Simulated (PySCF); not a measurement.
C₂H₄Cl (SMILES [CH2-]CCl), charge -1, singlet, at the geometry of the source list (in this run its highest filled SCF level lies above zero, so its values depend strongly on the basis, on diffuse functions most of all). Base run: SVWN5/3-21G run with PySCF.

Here is a job for PySCF.
```python
from pyscf import gto, scf, dft

mol = gto.M(
    atom='''
C    -0.52440100    0.29802200    0.00000000
C     0.98142600    0.13821800    0.00000000
Cl   -1.34795400   -1.28958400    0.00000000
H    -0.86938000    0.83203500    0.88524800
H    -0.86938000    0.83203500   -0.88524800
H     1.31484500   -0.40536400    0.88539800
H     1.31484500   -0.40536400   -0.88539800
''',
    basis='3-21g',
    charge=-1,
    verbose=4,
)

mf = dft.RKS(mol)
mf.xc = 'lda,vwn'
mf.kernel()
mf.analyze()
```

Each row names what was changed in the base input (with any setting that the change needs).

| change | ΔE vs base (mEh) | fitting functions |
|---|---|---|
| base | 0.000 | - |
| auxbasis = def2-svp-ri | -854.8 | 214 |
| auxbasis = cc-pvtz-ri | -13.644 | 404 |
| auxbasis = def2-tzvp-ri | -30.381 | 325 |
| auxbasis = even-tempered beta=3.0 | -6.536 | 150 |
| auxbasis = autoaux | -3.075 | 283 |
| auxbasis = def2-universal-jfit | -0.517 | 193 |
| auxbasis = default (with mf = mf.density_fit()) | -0.266 | 350 |
| auxbasis = even-tempered beta=1.6 | -2.788 | 331 |
| auxbasis = cc-pvqz-jkfit | -0.221 | 564 |

A fitting set is made for a task (jfit for Coulomb, jkfit for Coulomb and exchange, ri for correlation) and for a family of orbital bases.
